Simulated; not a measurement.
Here is an input file for C4H6O, SMILES COC1C=C1. Write the same calculation for the Python package.

```yaml
crystal:
  periodic: [false, false, false]
  atoms:
    - { symbol: C, position_ang: [1.5792, -0.0341, -0.8136] }
    - { symbol: O, position_ang: [0.9232, 0.1767, 0.4292] }
    - { symbol: C, position_ang: [-0.4929, 0.4142, 0.2796] }
    - { symbol: C, position_ang: [-1.4116, 0.1451, 1.3516] }
    - { symbol: C, position_ang: [-1.4657, -0.6416, 0.3184] }
    - { symbol: H, position_ang: [1.1698, -0.9156, -1.316] }
    - { symbol: H, position_ang: [1.4724, 0.8471, -1.4533] }
    - { symbol: H, position_ang: [2.642, -0.2016, -0.62] }
    - { symbol: H, position_ang: [-0.771, 1.2737, -0.3237] }
    - { symbol: H, position_ang: [-1.7545, 0.4181, 2.3172] }
    - { symbol: H, position_ang: [-1.8909, -1.4818, -0.1694] }
basis:
  gaussian:
    orbitals: "6-31G*"
hamiltonian:
  xc: pbe0
  dispersion: d3bj
relax:
  f_tol: 0.02
```

`opt.py`:
```python
"""Geometry optimisation of C4H6O."""

import itertools

import dft as az
from ase import Atoms
from ase.data import atomic_numbers, covalent_radii
import numpy as np

BASIS = "6-31G*"
XC = "pbe0"
VDW = "d3bj"


def main() -> None:
    atoms = Atoms(["C", "O", "C", "C", "C", "H", "H", "H", "H", "H", "H"], positions=[
        (1.5792, -0.0341, -0.8136),
        (0.9232, 0.1767, 0.4292),
        (-0.4929, 0.4142, 0.2796),
        (-1.4116, 0.1451, 1.3516),
        (-1.4657, -0.6416, 0.3184),
        (1.1698, -0.9156, -1.316),
        (1.4724, 0.8471, -1.4533),
        (2.642, -0.2016, -0.62),
        (-0.771, 1.2737, -0.3237),
        (-1.7545, 0.4181, 2.3172),
        (-1.8909, -1.4818, -0.1694),
    ])
    molecule = az.Crystal.molecule_from_ase(atoms)

    model = (
        molecule.calculation()
        .basis(gaussian=BASIS)
        .functional(XC, dispersion=VDW)
    )
    symbols = [site.symbol for site in molecule.cartesian_sites]
    start = np.array([site.position_ang for site in molecule.cartesian_sites], dtype=float)
    def progress(event):
        if event["event"] == "relax_step":
            row = event["data"]
            print(f"step {row['step']:3d}  E = {row['lagrangian_ev']:.6f} eV  largest force component {row['allowed_force_max_ev_ang']:.4f} eV/A")


    report = model.relax(force_tolerance=0.02).session().plan().execute(on_event=progress).report
    end = np.array(report["positions_ang"])

    for key in ("converged", "free_energy_ev", "reference_energy_ev", "n_frozen", "n_occupied", "n_virtual"):
        print(f"{key:22s} {report[key]}")

    # pairs closer than 1.2 times the sum of covalent radii, before or after
    radius = [covalent_radii[atomic_numbers[s]] for s in symbols]
    span = lambda where, i, j: np.linalg.norm(where[i] - where[j])
    bonded = [(i, j) for i, j in itertools.combinations(range(len(symbols)), 2) if min(span(start, i, j), span(end, i, j)) < 1.2 * (radius[i] + radius[j])]
    print("pair        before    after (A)")
    for i, j in bonded:
        print(f"{symbols[i]}{i}-{symbols[j]}{j}".ljust(10), f"{span(start, i, j):8.4f} {span(end, i, j):8.4f}")
    for first, second in list(itertools.combinations(bonded, 2)):
        shared = set(first) & set(second)
        if shared and symbols[(j := shared.pop())] != "H":
            i, k = sorted((set(first) | set(second)) - {j})
            u, v = end[i] - end[j], end[k] - end[j]
            angle = np.degrees(np.arccos(np.clip(u @ v / np.linalg.norm(u) / np.linalg.norm(v), -1, 1)))
            print(f"final angle {symbols[i]}{i}-{symbols[j]}{j}-{symbols[k]}{k}: {angle:.2f} deg")
    with open("c4h6o_opt.xyz", "w") as handle:
        handle.write(f"{len(symbols)}\nrelaxed C4H6O\n")
        handle.writelines(f"{s:2s} {x:11.6f} {y:11.6f} {z:11.6f}\n" for s, (x, y, z) in zip(symbols, end))


if __name__ == "__main__":
    main()
```

```console
$ python opt.py
step   1  E = -6282.275424 eV  largest force component 1.9726 eV/A
step   2  E = -6282.460408 eV  largest force component 0.7531 eV/A
step   3  E = -6282.491180 eV  largest force component 0.0979 eV/A
step   4  E = -6282.491789 eV  largest force component 0.0343 eV/A
step   5  E = -6282.491902 eV  largest force component 0.0108 eV/A
converged              True
free_energy_ev         -6282.491918284543
reference_energy_ev    -6282.331239575112
n_frozen               0
n_occupied             [19, 19]
n_virtual              [68, 68]
pair        before    after (A)
C0-O1        1.4210   1.4034
C0-H5        1.0941   1.1013
C0-H6        1.0941   1.1021
C0-H7        1.0932   1.0929
O1-C2        1.4437   1.4003
C2-C3        1.4372   1.4728
C2-C4        1.4362   1.4881
C2-H8        1.0863   1.0973
C3-C4        1.2997   1.3020
C3-H9        1.0604   1.0805
C4-H10       1.0605   1.0804
final angle O1-C0-H5: 111.86 deg
final angle O1-C0-H6: 111.87 deg
final angle O1-C0-H7: 107.37 deg
final angle C0-O1-C2: 111.88 deg
final angle H5-C0-H6: 108.09 deg
final angle H5-C0-H7: 108.93 deg
final angle H6-C0-H7: 108.64 deg
final angle O1-C2-C3: 118.01 deg
final angle O1-C2-C4: 120.54 deg
final angle O1-C2-H8: 111.55 deg
final angle C3-C2-C4: 52.17 deg
final angle C3-C2-H8: 121.72 deg
final angle C2-C3-C4: 64.52 deg
final angle C2-C3-H9: 145.89 deg
final angle C4-C2-H8: 121.05 deg
final angle C2-C4-C3: 63.31 deg
final angle C2-C4-H10: 147.63 deg
final angle C4-C3-H9: 149.54 deg
final angle C3-C4-H10: 149.02 deg
```

Reading the output:
- These settings explore the input space; basis and method may be short of convergence.
- The end point is the stationary point reached from this start; no frequency run checks that it is a minimum, and the basis set is modest.
- Total less reference energy is the dispersion correction.
- Wall time of the script: 23 s on 1 thread of Arm Neoverse V1, on a shared host, peak memory 0.24 GiB.

(Lines on the test bed's own set-up are left out of the output.)
